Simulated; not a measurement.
System: Zn, charge 0, singlet.

Property: first ionisation energy (Zn+ (doublet) against Zn (singlet)), in eV. Open shells are spin-unrestricted; no spin-orbit coupling. The -DK rows use spin-free X2C, correlate 3s3p of the metal (1s2s2p frozen) and give its partners the cc-pVXZ-DK valence sets. CBS(X,Y): correlation extrapolated as X^-3, Hartree-Fock from the larger set. Functionals run without relativity, which enters their misses. Double hybrids freeze cores in their MP2 part. Open-shell metal atoms are single determinants, not pure terms.

Measured: 9.39 eV (NIST values in pymatgen's periodic table), between the lowest fine-structure levels.

How far off this value is PBE/def2-TZVPD, in which direction, and how far these levels: r2SCAN/def2-TZVPD, B3LYP/def2-TZVPD, PBE0/def2-TZVPD, B2PLYP/def2-TZVPD, CCSD(T)/CBS(cc-pwCVTZ-DK,cc-pwCVQZ-DK)?

PBE gives 9.40 eV, 0.01 eV above it. Errors of the others: r2SCAN/def2-TZVPD -0.19; B3LYP/def2-TZVPD 0.03; PBE0/def2-TZVPD -0.30; B2PLYP/def2-TZVPD -0.28; CCSD(T)/CBS(cc-pwCVTZ-DK,cc-pwCVQZ-DK) -0.02 eV.
